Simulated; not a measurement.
**Reading a saddle point**

A first-order saddle point of AlH₂ClO, closed shell, PBE0-D4/def2-TZVP, with one imaginary mode of 1007i cm⁻¹:

```csv
atom,x (Å),y (Å),z (Å)
Al1,0.6557,0.3330,0.4697
Cl2,0.2743,-1.5090,-1.2391
H3,1.5205,-0.8769,-0.3596
O4,-0.8016,1.1249,0.7638
H5,-1.6490,0.9279,0.3650
```

Computed with an electronic-structure code (basis: def2-TZVPP and def2-QZVPP); correlated methods freeze the cores. Extrapolation: Hartree–Fock as exp(−7.88 √X), correlation as X^−2.97.

(1) Which contacts change along the imaginary mode, and what lies on either side? (Judge from chemistry; the calculation decides.)

(2) Which side is lower, and how far does the saddle lie above each? (Judge from chemistry; the value comes from the calculation.)

T1 diagnostic: at most 0.018. The restricted Hartree–Fock reference is unstable towards an unrestricted one at one or more of these structures.

## Answers

(1) By the calculation: The step is AlH₂ClO ([OH][AlH][Cl]) → AlHO ([OH][Al]) + HCl, with the molecules in contact on both sides. Shortening one way: Cl2–H3; lengthening the same way: Al1–Cl2, Al1–H3.
```
   pair  one side (Å)  saddle (Å)  other side (Å)
 Cl2–H3          3.19        1.65            1.30
Al1–Cl2          2.10        2.54            3.91
 Al1–H3          1.56        1.70            2.61
```

(2) By the calculation: The side with Al1–Cl2, Al1–H3 short is lower by 221.2 kJ/mol; the saddle lies 306.5 kJ/mol above it and 85.3 kJ/mol above the other (CCSD(T) at an estimated basis limit (MP2 extrapolated from triple and quadruple zeta, plus CCSD(T) − MP2 in triple zeta); electronic energies).

Labels in which every atom is bracketed show which atoms are joined, not bond orders.

For scale, one of the runs: CCSD(T)/def2-TZVPP, 143 basis functions, launched by `dft run in.yaml --threads 2 --pin off --events-out ev --progress --plain --max-ram 4352MiB`. Hardware: 2 CPU threads of an Arm Neoverse V2, shared host. Wall time 8.5 s; peak host memory 0.77 GiB.
